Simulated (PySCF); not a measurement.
Isomers of C5H11Cl, mass 106.055 u with the commonest isotopes. Theory: PySCF 2.14.0, PBE0-D3(BJ)/def2-SVP geometry optimisation, gas phase. One conformer each, none proved a minimum here; rigid rotors.

Question: Order these by radius of gyration √(Σ m r²/M), largest first.
A. `[CH3:1][CH:2]([CH3:3])[CH2:4][CH2:5][Cl:6]` with C1–C2–C4–C5 -55°, C2–C4–C5–Cl6 -58°
B. `CC(C)(C)CCl` (1-chloro-2,2-dimethylpropane)
C. `[CH3:1][CH2:2][CH2:3][C@@H:4]([CH3:5])[Cl:6]` with C1–C2–C3–C4 -179°, C2–C3–C4–C5 176° (2-chloropentane)

Answer: C (2.021 Å), A (1.979 Å), B (1.822 Å).

Question: Order these by out-of-plane moment Σ m c² = (Ia + Ib − Ic)/2, smallest first.
A. 1-chloro-2,2-dimethylpropane (`CC(C)(C)CCl`)
B. `[CH3:1][CH2:2][CH2:3][C@@H:4]([CH3:5])[Cl:6]` with C1–C2–C3–C4 -179°, C2–C3–C4–C5 176°
C. `[CH3:1][CH:2]([CH3:3])[CH2:4][CH2:5][Cl:6]` with C1–C2–C4–C5 -55°, C2–C4–C5–Cl6 -58° (1-chloro-3-methylbutane)
D. `[CH3:1][CH2:2][C@H:3]([CH3:4])[CH2:5][Cl:6]` with C1–C2–C3–C4 -168°, C2–C3–C5–Cl6 -172° (1-chloro-2-methylbutane)

Answer: B (13.88 u·Å²), D (14.72 u·Å²), C (42.93 u·Å²), A (56.99 u·Å²).

Question: Order these by rotational constant A, largest first.
A. `[CH3:1][CH2:2][C@H:3]([CH3:4])[CH2:5][Cl:6]` with C1–C2–C3–C4 -168°, C2–C3–C5–Cl6 -172° (1-chloro-2-methylbutane)
B. 1-chloro-2,2-dimethylpropane (`ClCC(C)(C)C`)
C. `[CH3:1][CH:2]([CH3:3])[CH2:4][CH2:5][Cl:6]` with C1–C2–C4–C5 -55°, C2–C4–C5–Cl6 -58° (1-chloro-3-methylbutane)

Answer: C (4960 MHz), A (4494 MHz), B (4398 MHz).

```tsv
SMILES	point group	Ia (u·Å²)	Ib (u·Å²)	Ic (u·Å²)	κ	μa (D)	μb (D)	μc (D)
CC(C)(C)CCl	Cs	114.92	294.10	295.05	-1.00	1.73	0.73	0.01
CC(C)CCCl	C1	101.89	356.25	372.29	-0.97	1.16	0.49	1.26
CCC[C@@H](C)Cl	C1	115.02	331.93	419.19	-0.80	0.78	1.74	0.41
CC[C@H](C)CCl	C1	112.45	335.40	418.41	-0.82	1.99	0.01	0.47
```

Cost: 4 timed runs behind this (PBE0-D3(BJ)/def2-SVP geometry optimisation; inputs of 17 atoms) took 34 to 69 s of wall time each, on one thread of Arm Neoverse V1. The hosts were shared with other jobs, which can slow a run.
